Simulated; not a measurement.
**Cubic ReO₃: bulk modulus B0 by level of theory**

No measured value is used here.

```csv
level (code),value (GPa),cell (Å³/atom)
LDA,[?],12.91
PBE,242,13.45
PBE+SOC,240,13.45
PBE-D3(BJ),[?],13.34
rVV10,[?],13.65
r²SCAN,[?],13.14
r²SCAN+rVV10,269,13.09
HSE06,281,12.95
HSE06-D3(BJ),288,12.84
LC-ωPBE,305,12.78
r²SCAN0,296,12.79
Hartree–Fock,344,12.53
```

Task: What belongs in the gaps?

Result: 
- LDA, value (GPa): 274
- PBE-D3(BJ), value (GPa): 247
- rVV10, value (GPa): 234
- r²SCAN, value (GPa): 265

The crystal itself was run without spin with LDA, PBE, PBE-D3(BJ), rVV10, r²SCAN, r²SCAN+rVV10, HSE06, HSE06-D3(BJ), LC-ωPBE, r²SCAN0, Hartree–Fock; a magnetic state was not tried in these runs. Density-functional levels without +SOC have no spin–orbit coupling. HSE06, HSE06-D3(BJ), LC-ωPBE, r²SCAN0, Hartree–Fock: the run has no spin polarisation, so it can have missed a magnetic state. Each level is taken at its own relaxed cell. Cutoffs and k meshes differ between the levels. The program's density-functional and Hartree–Fock values are scalar-relativistic unless marked +SOC, with PAW data made under PBE.
